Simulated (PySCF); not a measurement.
The vertical singlet excitations below were computed for one of the candidates. Computed with PySCF 2.14.0, density-fitted response routines, TDDFT CAM-B3LYP/def2-SVPD, vertical, gas phase, core orbitals frozen in the response. Geometries: PBE0-D3(BJ)/def2-SVP, one conformer each.

```
state  E (eV)       f  main configurations (H = HOMO, L = LUMO)
   S1    7.95  0.0065                    H→L (50%), H→L+1 (42%)
   S2    8.05   0.012                    H→L+1 (46%), H→L (40%)
   S3    8.28  0.0080                H-1→L (74%), H-1→L+1 (10%)
   S4    8.37   0.011                 H-1→L+1 (77%), H-1→L (8%)
   S5    8.70   0.020                  H→L+2 (72%), H→L+3 (22%)
   S6    8.73   0.011                  H→L+3 (64%), H→L+2 (22%)
   S7    8.94   0.015                             H-1→L+2 (88%)
   S8    9.16  0.0069                             H-1→L+3 (90%)
   S9    9.33   0.018                  H→L+4 (54%), H→L+5 (24%)
  S10    9.57   0.025              H-1→L+4 (54%), H-1→L+5 (28%)
```

Question: Which structure fits? All have the formula C4H7F.
A. `C[C@@H]1C[C@H]1F`
B. `FCC1CC1`
C. `C=C[C@H](C)F`

Answer: A. Its S1 lies at 7.95 eV; the nearest of the others has S1 at 8.31 eV. S1 is HOMO→LUMO (50%), HOMO→LUMO+1 (42%). Löwdin shares by element: HOMO carbon 62% or more, fluorine 18% (atoms not listed hold the other 20%); LUMO carbon 38% or more, hydrogen 20% or more (atoms not listed hold the other 42%). At the same level the other candidates give, for their lowest levels:
- `FCC1CC1`: 8.31 eV (f 0.010); 8.48 eV (f 0.002); 8.65 eV (f 0.011); 8.81 eV (f 0.037); 8.85 eV (f 0.015); T1 8.12 eV; HOMO -9.92, LUMO 1.50 eV
- `C=C[C@H](C)F`: 7.33 eV (f 0.149); 7.54 eV (f 0.332); 8.09 eV (f 0.004); 8.16 eV (f 0.011); 8.55 eV (f 0.008); T1 4.40 eV; HOMO -9.03, LUMO 1.10 eV
Triplets come from the Tamm–Dancoff approximation.

Run times: 3 timed runs behind this (TDDFT CAM-B3LYP/def2-SVPD; inputs of 12 atoms) took 33 to 96 s of wall time each, on one thread of Arm Neoverse V1 or Intel Xeon Platinum 8559C (where recorded). Some hosts were shared with other jobs, which can slow a run.
